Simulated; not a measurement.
# Nudged elastic band run: BH₃O

Input file:

```yaml
crystal:
  periodic: [false, false, false]
  atoms:
    - { symbol: B, position_ang: [0.366771, -0.015347, 0.076174] }
    - { symbol: O, position_ang: [0.577289, -0.117007, 1.404578] }
    - { symbol: H, position_ang: [-0.237878, -0.208795, 1.914389] }
    - { symbol: H, position_ang: [1.34887, 0.102094, -0.617203] }
    - { symbol: H, position_ang: [-0.757551, -0.042345, -0.381338] }
basis:
  gaussian: { orbitals: def2-SVP }
hamiltonian:
  xc: r2scan
neb:
  order_check: false
  images: 7
  f_tol: 0.05
  max_iterations: 60
  final_atoms:
    - { symbol: B, position_ang: [-0.05741197, 0.01998143, -0.62612394] }
    - { symbol: O, position_ang: [0.64922204, -0.05924316, 0.78481971] }
    - { symbol: H, position_ang: [0.31949326, -0.15915919, 1.7160026] }
    - { symbol: H, position_ang: [1.61389902, 0.00052974, 0.74598223] }
    - { symbol: H, position_ang: [-1.22770135, -0.08350883, -0.22408059] }
  initial_path:
    images:
      - { positions_ang: [[0.366771, -0.015347, 0.076174], [0.577289, -0.117007, 1.404578], [-0.237878, -0.208795, 1.914389], [1.34887, 0.102094, -0.617203], [-0.757551, -0.042345, -0.381338]] }
      - { positions_ang: [[0.2754282, -0.01353216, 0.05672193], [0.66323739, -0.08412726, 1.38334535], [-0.17565349, -0.2223704, 1.85038399], [1.35946177, 0.07523068, -0.45791258], [-0.82497286, -0.03660087, -0.43593869]] }
      - { positions_ang: [[0.1840854, -0.01171731, 0.03726985], [0.74918578, -0.05124751, 1.3621127], [-0.11342899, -0.23594579, 1.78637898], [1.37005353, 0.04836737, -0.29862216], [-0.89239472, -0.03085675, -0.49053937]] }
      - { positions_ang: [[0.09274261, -0.00990247, 0.01781778], [0.83513416, -0.01836777, 1.34088005], [-0.05120448, -0.24952119, 1.72237397], [1.3806453, 0.02150405, -0.13933174], [-0.95981659, -0.02511262, -0.54514006]] }
      - { positions_ang: [[0.00139981, -0.00808762, -0.0016343], [0.92108255, 0.01451197, 1.3196474], [0.01102002, -0.26309658, 1.65836896], [1.39123707, -0.00535927, 0.01995868], [-1.02723845, -0.0193685, -0.59974075]] }
      - { positions_ang: [[-0.01330314, -0.00107036, -0.15775671], [0.85311742, -0.00392681, 1.18594048], [0.08813833, -0.23711223, 1.67277737], [1.44690255, -0.00388702, 0.20146457], [-1.07735417, -0.03540358, -0.50582571]] }
      - { positions_ang: [[-0.02800608, 0.00594691, -0.31387912], [0.78515229, -0.02236559, 1.05223355], [0.16525664, -0.21112788, 1.68718578], [1.50256804, -0.00241476, 0.38297045], [-1.1274699, -0.05143866, -0.41191067]] }
      - { positions_ang: [[-0.04270903, 0.01296417, -0.47000153], [0.71718717, -0.04080437, 0.91852663], [0.24237495, -0.18514354, 1.70159419], [1.55823353, -0.00094251, 0.56447634], [-1.17758562, -0.06747375, -0.31799563]] }
      - { positions_ang: [[-0.05741197, 0.01998143, -0.62612394], [0.64922204, -0.05924316, 0.78481971], [0.31949326, -0.15915919, 1.7160026], [1.61389902, 0.00052974, 0.74598223], [-1.22770135, -0.08350883, -0.22408059]] }
```

Launched with:

```bash
$ dft run input.yaml --threads 1 --pin off --max-ram 2048MiB --backend cpu --events-out ev --progress --plain --runs-dir out
```

Output, in part (warnings, iteration lines, the closing report on the highest movable image, with atoms numbered from 0):

```
NEB end point (image 0): max|allowed force component| = 5.198e-3 eV/Å (the criterion of neb.relax_end_points is 1.000e-2)
NEB end point (image 8): max|allowed force component| = 3.103e-3 eV/Å (the criterion of neb.relax_end_points is 1.000e-2)
NEB iter   1: max|band force component| = 8.337e0 eV/Å  barrier→ = 6.6272 eV  barrier← = 1.6795 eV  Δτ_max = 0.1965 Å  (213 SCF iters)
NEB iter   2: max|band force component| = 4.502e0 eV/Å  barrier→ = 5.4917 eV  barrier← = 0.5440 eV  Δτ_max = 0.2000 Å  (210 SCF iters)
NEB iter   3: max|band force component| = 4.064e0 eV/Å  barrier→ = 5.3212 eV  barrier← = 0.3735 eV  Δτ_max = 0.1874 Å  (212 SCF iters)
NEB iter   4: max|band force component| = 2.395e0 eV/Å  barrier→ = 5.2887 eV  barrier← = 0.3410 eV  Δτ_max = 0.0884 Å  (213 SCF iters)
NEB iter   5: max|band force component| = 7.196e-1 eV/Å  barrier→ = 5.2431 eV  barrier← = 0.2954 eV  Δτ_max = 0.0825 Å  (190 SCF iters)
NEB iter   6: max|band force component| = 3.477e-1 eV/Å  barrier→ = 5.2166 eV  barrier← = 0.2689 eV  CI = image 6  Δτ_max = 0.0735 Å  (186 SCF iters)
NEB iter   7: max|band force component| = 3.468e-1 eV/Å  barrier→ = 5.2328 eV  barrier← = 0.2851 eV  CI = image 6  Δτ_max = 0.0372 Å  (187 SCF iters)
NEB iter   8: max|band force component| = 3.173e-1 eV/Å  barrier→ = 5.2263 eV  barrier← = 0.2786 eV  CI = image 6  Δτ_max = 0.0732 Å  (188 SCF iters)
NEB iter   9: max|band force component| = 2.589e-1 eV/Å  barrier→ = 5.2085 eV  barrier← = 0.2608 eV  CI = image 6  Δτ_max = 0.0724 Å  (187 SCF iters)
NEB iter  10: max|band force component| = 3.133e-1 eV/Å  barrier→ = 5.1951 eV  barrier← = 0.2474 eV  CI = image 6  Δτ_max = 0.0556 Å  (190 SCF iters)
NEB iter  11: max|band force component| = 2.219e-1 eV/Å  barrier→ = 5.1898 eV  barrier← = 0.2421 eV  CI = image 6  Δτ_max = 0.0208 Å  (188 SCF iters)
NEB iter  12: max|band force component| = 8.904e-2 eV/Å  barrier→ = 5.1871 eV  barrier← = 0.2394 eV  CI = image 6  Δτ_max = 0.0184 Å  (190 SCF iters)
NEB iter  13: max|band force component| = 1.842e-1 eV/Å  barrier→ = 5.1868 eV  barrier← = 0.2391 eV  CI = image 6  Δτ_max = 0.0093 Å  (193 SCF iters)
NEB iter  14: max|band force component| = 2.731e-2 eV/Å  barrier→ = 5.1861 eV  barrier← = 0.2384 eV  CI = image 6  Δτ_max = 0.0000 Å  (358 SCF iters)
Total energy: -2764.03029011 eV, -101.5762396344 hartree
Atom 0 at     0.088181     0.006932    -0.476360 Å, force     0.008019     0.001618     0.009166 eV/Å
Atom 1 at     0.668014    -0.397637     0.957005 Å, force    -0.004450    -0.001509    -0.023445 eV/Å
Atom 2 at     0.265807    -0.056556     1.790296 Å, force    -0.003520     0.005764     0.014127 eV/Å
Atom 3 at     1.407887     0.152699     0.463604 Å, force    -0.001229    -0.002152    -0.001605 eV/Å
Atom 4 at    -1.132389     0.013162    -0.337944 Å, force     0.001180    -0.003721     0.001757 eV/Å
Dipole moment:    -0.057159     0.053950     0.887949 e Å
```

The forces met the threshold. Neighbouring images differ by up to 1.6 eV, so the band resolves the path poorly. A vibrational analysis at the climbing image gives one clearly imaginary mode, 1041i cm⁻¹: a first-order saddle point. The orbitals stay closed-shell, which can raise the energy where a bond breaks towards radicals; this wasn't checked here.

Final band (atoms are numbered from 1 in the order of the input):

```tsv
image	path coordinate (Å)	energy (kJ/mol)	B1–H4 (Å)	O2–H4 (Å)
0	0.00	0.0	1.21	2.18
1	0.28	17.3	1.20	2.08
2	0.56	69.0	1.20	1.95
3	0.84	166.2	1.21	1.75
4	1.12	316.2	1.27	1.51
5	1.40	456.1	1.40	1.26
6	1.68	500.4	1.63	1.05
7	2.00	485.3	1.97	0.97
8	2.33	477.4	2.16	0.97
```

The run took 46 s on 1 thread of Intel(R) Xeon(R) 6975P-C (Granite Rapids), with other jobs on the host, peak memory 0.11 GiB.
